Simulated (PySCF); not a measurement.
# quartet FH2OSi: levels of theory compared

Wanted: a comparison of 3 runs (UPBE/STO-3G, UPBE0/STO-3G, USVWN5/STO-3G) of quartet FH2OSi. 

Program for the calculation: PySCF 2.14.0.

## 1. The system as given

The species is FH2OSi (5 atoms), typed as a quartet with charge 0. As SMILES of the parent species, `O[SiH]F`. The coordinates come from a PBE0-D4/def2-TZVP relaxation. That shape belongs to the parent species and isn't relaxed for this state.

Bond lengths: O1–Si2 1.636 Å, Si2–F3 1.603 Å, O1–H4 0.959 Å, Si2–H5 1.490 Å. Angles: O1–Si2–F3 110.5°, O1–Si2–H5 105.3°, F3–Si2–H5 107.6°, Si2–O1–H4 119.2°.

## 2. The energy at UPBE/STO-3G (run 1)

Contents of job.py:

```python
from pyscf import gto, dft

molecule = gto.M(
    atom='''
O       -0.615200      -0.884600      -0.276300
Si       0.283900       0.245700       0.493100
F        0.207000       1.646500      -0.283100
H       -1.564500      -0.765100      -0.338000
H        1.688800      -0.242600       0.404400
''',
    basis='sto-3g',
    max_memory=1860,
    spin=3,
    verbose=4,
    charge=0,
)

mf = dft.UKS(molecule)
mf.xc = 'pbe'
mf.grids.level = 5
mf.conv_tol = 1e-10
mf.kernel()
if not mf.converged:
    mf = mf.newton().run(mf.mo_coeff, mf.mo_occ)

energy = mf.e_tot
print('E = %.10f Eh' % energy)
```

The run is started by

```bash
$ OMP_NUM_THREADS=1 python job.py
```

Standard output:

```text
PySCF version 2.14.0

[... 63 lines left out ...]
[... the frontier-level lines of each cycle are left out ...]
[... 17 lines left out ...]
[... 17 lines left out ...]
[... 17 lines left out ...]
[... 17 lines left out ...]
[... 1 line left out ...]
cycle= 14 E= -459.158270411643  delta_E= -3.58e-10  |g|= 8.11e-06  |ddm|= 0.000133


cycle= 15 E= -459.158270411731  delta_E= -8.72e-11  |g|= 6e-07  |ddm|= 3.93e-05


Extra cycle  E= -459.158270411732  delta_E= -1.36e-12  |g|= 5.31e-07  |ddm|= 8.31e-06
converged SCF energy = -459.158270411732  <S^2> = 3.7505943  2S+1 = 4.0002971
E = -459.1582704117 Eh
```

It took 6.9 s on 1 thread of Arm Neoverse V1, shared host; peak memory 0.21 GiB.

## 3. The energy at UPBE0/STO-3G (run 2)

Contents of run.py:

```python
from pyscf import gto, dft

molecule = gto.M(
    atom=[
    ('O', (-0.615200, -0.884600, -0.276300)),
    ('Si', (0.283900, 0.245700, 0.493100)),
    ('F', (0.207000, 1.646500, -0.283100)),
    ('H', (-1.564500, -0.765100, -0.338000)),
    ('H', (1.688800, -0.242600, 0.404400)),
],
    spin=3,
    max_memory=1860,
    charge=0,
    basis='sto-3g',
    verbose=3,
)

ks = dft.UKS(molecule, xc='pbe0')
ks.grids.level = 5
ks.conv_tol = 1e-10
ks.kernel()
if not ks.converged:
    ks = ks.newton().run(ks.mo_coeff, ks.mo_occ)

e_tot = ks.e_tot
print('E(%s) = %.9f' % ('PBE0', e_tot))
```

The run is started by

```bash
$ OMP_NUM_THREADS=1 python run.py
```

Standard output:

```text
WARN: HOMO 0.14929103100786 >= LUMO -0.412400396683784

WARN: HOMO 0.237691984419897 >= LUMO 0.0659941834985532

WARN: HOMO 0.233001870833591 >= LUMO -0.0672053294588374

WARN: HOMO 0.241767759152087 >= LUMO -0.0815616386002542

WARN: HOMO 0.213931110255567 >= LUMO -0.0843298829087229

WARN: HOMO 0.195877784513386 >= LUMO -0.072595258848998

WARN: HOMO 0.185257627072522 >= LUMO -0.0734661462506767

WARN: HOMO 0.179644122389627 >= LUMO -0.0711750118441383

WARN: HOMO 0.177689620997292 >= LUMO -0.0704092000010487

WARN: HOMO 0.176327669644527 >= LUMO -0.0704521391264549

WARN: HOMO 0.176609917653472 >= LUMO -0.0703918887138831

WARN: HOMO 0.176015511172756 >= LUMO -0.070110524014002

WARN: HOMO 0.176215244121001 >= LUMO -0.0702377101372742

WARN: HOMO 0.176221294290817 >= LUMO -0.0702282179642786

WARN: HOMO 0.176232049293532 >= LUMO -0.0702345057436099

WARN: HOMO 0.176234197031071 >= LUMO -0.0702376549285948

WARN: HOMO 0.176234405881173 >= LUMO -0.070238968772615

WARN: HOMO 0.176234124166685 >= LUMO -0.0702387260417967

converged SCF energy = -459.222637248054  <S^2> = 3.7510466  2S+1 = 4.0005233
E(PBE0) = -459.222637248
```

Wall time 7.5 s (1 thread of Arm Neoverse V1, shared host); peak memory 0.21 GiB.

## 4. The energy at USVWN5/STO-3G (run 3)

Contents of calc.py:

```python
from pyscf import gto, dft

system = gto.M(
    atom='''
O   -0.615200  -0.884600  -0.276300
Si   0.283900   0.245700   0.493100
F    0.207000   1.646500  -0.283100
H   -1.564500  -0.765100  -0.338000
H    1.688800  -0.242600   0.404400
''',
    spin=3,
    basis='sto-3g',
    verbose=4,
    max_memory=1860,
)

myscf = dft.UKS(system)
myscf.xc = 'svwn'
myscf.conv_tol = 1e-10
myscf.grids.level = 5
myscf.kernel()
if not myscf.converged:
    myscf = myscf.newton().run(myscf.mo_coeff, myscf.mo_occ)

e_tot = myscf.e_tot
print(f'total energy: {e_tot:.8f} hartree')
```

The run is started by

```bash
$ OMP_NUM_THREADS=1 python calc.py
```

Standard output:

```text
PySCF version 2.14.0

[... 68 lines left out ...]
[... the frontier-level lines of each cycle are left out ...]
[... 17 lines left out ...]
[... 17 lines left out ...]
[... 17 lines left out ...]
[... 17 lines left out ...]
[... 1 line left out ...]
cycle= 15 E= -457.09060319061  delta_E= -1.2e-09  |g|= 2.54e-06  |ddm|= 0.00047


cycle= 16 E= -457.090603190635  delta_E= -2.46e-11  |g|= 9.08e-07  |ddm|= 8.26e-05


Extra cycle  E= -457.090603190601  delta_E= 3.32e-11  |g|= 5.38e-06  |ddm|= 6.13e-05
converged SCF energy = -457.090603190601  <S^2> = 3.7503539  2S+1 = 4.000177
total energy: -457.09060319 hartree
```

Run time: 4.2 s. Hardware: 1 thread of Arm Neoverse V1, shared host; peak memory 0.14 GiB.

## 5. Overview of the runs

| run | level | energy (Eh) | dipole moment (D) | ⟨S²⟩ | wall time |
| --- | --- | --- | --- | --- | --- |
| 1 | UPBE/STO-3G | -459.158270 | 0.99 | 3.751 | 6.9 s |
| 2 | UPBE0/STO-3G | -459.222637 | 1.27 | 3.751 | 7.5 s |
| 3 | USVWN5/STO-3G | -457.090603 | 0.95 | 3.750 | 4.2 s |

## 6. Outcome

| quantity | value |
| --- | --- |
| run 3: total energy | -457.09060 Eh |
| run 3: dipole moment | 0.95 D |
| run 3: ⟨S²⟩ | 3.750 |

The dipole moment runs from 0.95 D (USVWN5/STO-3G) to 1.27 D (UPBE0/STO-3G). Totals of different functionals can't be ranked against each other. All runs together took 19 s, the longest 7.5 s.
